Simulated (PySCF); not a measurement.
# BNH3 (SMILES B[NH]): levels of theory compared

We compute a comparison of 3 runs (CIS/def2-SVPD, CIS/def2-TZVPPD) of BNH3. The job is set up through a Python script.

The calculation is run with PySCF 2.14.0.

2 further runs of the same task are left out: 1 that didn't finish, 1 set aside as unsound or not needed.

### 1 The molecule

The species is BNH3 (5 atoms), meant as a doublet with charge 0. SMILES: `B[NH]`. Geometry: relaxed at PBE0-D4/def2-TZVP.

Bond lengths: B1–N2 1.329 Å, B1–H3 1.210 Å, B1–H4 1.204 Å, N2–H5 0.999 Å. Angles: B1–N2–H5 163.9°, N2–B1–H3 118.8°, N2–B1–H4 121.2°, H3–B1–H4 119.9°.

### 2 The excited states at CIS/def2-SVPD (run 1)

File job.py:

```python
from pyscf import gto, tdscf

mol = gto.M(
    atom='''
B       -0.310800      -0.370100      -0.091600
N        0.531200       0.655200      -0.019800
H       -0.414800      -1.107400       0.862500
H       -0.964100      -0.573100      -1.081900
H        1.208400       1.321700       0.289300
''',
    charge=0,
    basis='def2-svpd',
    spin=1,
    max_memory=1860,
    verbose=4,
)

hf = mol.UHF()
hf.max_cycle = 100
hf.kernel()
if not hf.converged:
    hf = hf.newton().run(hf.mo_coeff, hf.mo_occ)

e_tot = hf.e_tot
print('Final energy', e_tot)

td = hf.TDA()
td.nstates = 4
td.kernel()
td.analyze()
roots = td.e * 27.211386
osc = td.oscillator_strength()
print('state   eV      nm      f')
for i, (w, f) in enumerate(zip(roots, osc), 1):
    print('%3d %9.4f %8.1f %9.5f' % (i, w, 1239.842 / w, f))
```

Run with:

```console
OMP_NUM_THREADS=1 python job.py
```

Log:

```text
PySCF version 2.14.0

[... 93 lines left out ...]
converged SCF energy = -80.7857768820777  <S^2> = 0.77427294  2S+1 = 2.0241274
Final energy -80.78577688207767
[... 35 lines left out ...]
** Transition electric dipole moments (AU) **
[... 6 lines left out ...]
** Transition velocity dipole moments (imaginary part, AU) **
state          X           Y           Z        Dip. S.      Osc.
  1         0.0038     -0.0030     -0.0019      0.0000      0.0003
  2        -0.0230     -0.0275     -0.0027      0.0013      0.0034
  3         0.0022     -0.0017     -0.0011      0.0000      0.0000
  4        -0.0796     -0.1036      0.0036      0.0171      0.0399

** Transition magnetic dipole moments (imaginary part, AU) **
state          X           Y           Z
  1         0.5581      0.5995      0.1750
  2         0.0153     -0.0126     -0.0079
  3        -0.4473     -0.5041     -0.1023
  4        -0.1148      0.0912      0.0576
state   eV      nm      f
  1    1.9188    646.2   0.00014
  2    6.8388    181.3   0.01033
  3    6.9272    179.0   0.00000
  4    7.7691    159.6   0.07589
```

It took 7.8 s on 1 thread of Arm Neoverse V2, shared host; peak memory 0.15 GiB.

The roots found:

```csv
excited state,energy (eV),strength
1,1.919,0.0001
2,6.839,0.0103
3,6.927,0.0000
4,7.769,0.0759
```

### 3 The excited states at CIS/def2-SVPD (Cartesian functions) (run 2)

File calc.py:

```python
from pyscf import gto, scf, tdscf

system = gto.M(
    atom='''
B   -0.310800  -0.370100  -0.091600
N    0.531200   0.655200  -0.019800
H   -0.414800  -1.107400   0.862500
H   -0.964100  -0.573100  -1.081900
H    1.208400   1.321700   0.289300
''',
    cart=True,
    max_memory=1860,
    spin=1,
    verbose=4,
    basis='def2-svpd',
    charge=0,
)

mf = scf.UHF(system)
mf.damp = 0.6
mf.diis_start_cycle = 5
mf.max_cycle = 100
mf.kernel()
if not mf.converged:
    mf = mf.newton().run(mf.mo_coeff, mf.mo_occ)

e_tot = mf.e_tot
print(f'total energy: {e_tot:.8f} hartree')

td = mf.TDA()
td.nstates = 4
td.kernel()
td.analyze()
roots = td.e * 27.211386
osc = td.oscillator_strength()
print('state   eV      nm      f')
for i, (w, f) in enumerate(zip(roots, osc), 1):
    print('%3d %9.4f %8.1f %9.5f' % (i, w, 1239.842 / w, f))
```

Run with:

```console
OMP_NUM_THREADS=1 python calc.py
```

Log:

```text
PySCF version 2.14.0

[... 102 lines left out ...]
converged SCF energy = -80.7903867972142  <S^2> = 0.77431931  2S+1 = 2.0241732
total energy: -80.79038680 hartree
[... 36 lines left out ...]
** Transition electric dipole moments (AU) **
[... 6 lines left out ...]
** Transition velocity dipole moments (imaginary part, AU) **
state          X           Y           Z        Dip. S.      Osc.
  1        -0.0037      0.0029      0.0018      0.0000      0.0002
  2        -0.0233     -0.0279     -0.0027      0.0013      0.0035
  3         0.0022     -0.0018     -0.0011      0.0000      0.0000
  4        -0.0794     -0.1033      0.0036      0.0170      0.0397

** Transition magnetic dipole moments (imaginary part, AU) **
state          X           Y           Z
  1        -0.5582     -0.5998     -0.1748
  2         0.0149     -0.0123     -0.0077
  3        -0.4469     -0.5037     -0.1022
  4        -0.1151      0.0915      0.0578
state   eV      nm      f
  1    1.9187    646.2   0.00015
  2    6.8319    181.5   0.01057
  3    6.9255    179.0   0.00000
  4    7.7772    159.4   0.07535
```

Run time: 10 s. Hardware: 1 thread of Arm Neoverse V2, shared host; peak memory 0.15 GiB.

The roots found:

```csv
excited state,energy (eV),strength
1,1.919,0.0001
2,6.832,0.0106
3,6.925,0.0000
4,7.777,0.0754
```

### 4 The vertical excitations at CIS/def2-TZVPPD (run 3)

File job.py:

```python
from pyscf import gto, scf, tdscf

system = gto.M(
    atom='''
B       -0.310800      -0.370100      -0.091600
N        0.531200       0.655200      -0.019800
H       -0.414800      -1.107400       0.862500
H       -0.964100      -0.573100      -1.081900
H        1.208400       1.321700       0.289300
''',
    spin=1,
    verbose=4,
    max_memory=1860,
    basis='def2-tzvppd',
)

mf = scf.UHF(system)
mf.diis_start_cycle = 3
mf.level_shift = 0.2
mf.damp = 0.4
mf.max_cycle = 100
mf.kernel()
if not mf.converged:
    mf = mf.newton().run(mf.mo_coeff, mf.mo_occ)

etot = mf.e_tot
print('E(%s) = %.9f' % ('CIS', etot))

td = tdscf.TDA(mf)
td.nstates = 4
td.kernel()
td.analyze()
roots = td.e * 27.211386
osc = td.oscillator_strength()
print('state   eV      nm      f')
for i, (w, f) in enumerate(zip(roots, osc), 1):
    print('%3d %9.4f %8.1f %9.5f' % (i, w, 1239.842 / w, f))
```

Run with:

```console
OMP_NUM_THREADS=1 python job.py
```

Log:

```text
PySCF version 2.14.0

[... 105 lines left out ...]
converged SCF energy = -80.8759094958464  <S^2> = 0.77413488  2S+1 = 2.023991
[... 40 lines left out ...]
** Transition electric dipole moments (AU) **
[... 6 lines left out ...]
** Transition velocity dipole moments (imaginary part, AU) **
state          X           Y           Z        Dip. S.      Osc.
  1        -0.0035      0.0028      0.0018      0.0000      0.0002
  2         0.0234      0.0284      0.0023      0.0014      0.0036
  3        -0.0027      0.0022      0.0014      0.0000      0.0000
  4         0.0764      0.0998     -0.0041      0.0158      0.0368

** Transition magnetic dipole moments (imaginary part, AU) **
state          X           Y           Z
  1        -0.5610     -0.6028     -0.1757
  2        -0.0133      0.0110      0.0068
  3         0.4446      0.4998      0.1037
  4         0.1244     -0.0989     -0.0624
state   eV      nm      f
  1    1.9530    634.8   0.00014
  2    6.7664    183.2   0.01126
  3    6.8647    180.6   0.00000
  4    7.8108    158.7   0.06813
```

Run time: 2 min. Hardware: 1 thread of Arm Neoverse V2, shared host; peak memory 0.4 GiB.

The roots found:

```csv
excited state,energy (eV),strength
1,1.953,0.0001
2,6.766,0.0113
3,6.865,0.0000
4,7.811,0.0681
```

### 5 The series

```csv
run,level,Cartesian functions,damping,energy (Eh),dipole moment (D) of the reference,HOMO energy (eV),LUMO energy (eV),wall time
1,CIS/def2-SVPD,no,–,-80.785777,1.64,-11.71,1.92,7.8 s
2,CIS/def2-SVPD (Cartesian functions),yes,0.6,-80.790387,1.63,-11.70,1.74,10 s
3,CIS/def2-TZVPPD,no,0.4,-80.875909,1.61,-11.70,1.42,2 min
```

### 6 What came out

```
                                                         quantity         value
                         run 3: ground-state or mean-field energy  -80.87591 Eh
                      run 3: dipole moment (Hartree–Fock density)        1.61 D
run 3: HOMO energy (Hartree–Fock orbitals) (highest over α and β)     -11.70 eV
 run 3: LUMO energy (Hartree–Fock orbitals) (lowest over α and β)       1.42 eV
                         run 3: ⟨S²⟩ of the reference determinant         0.774
                                  run 3: lowest excitation energy       1.95 eV
```

What this shows: Over the runs the total energy spans 2.453 eV. All runs together took 2.3 min, the longest 2 min.
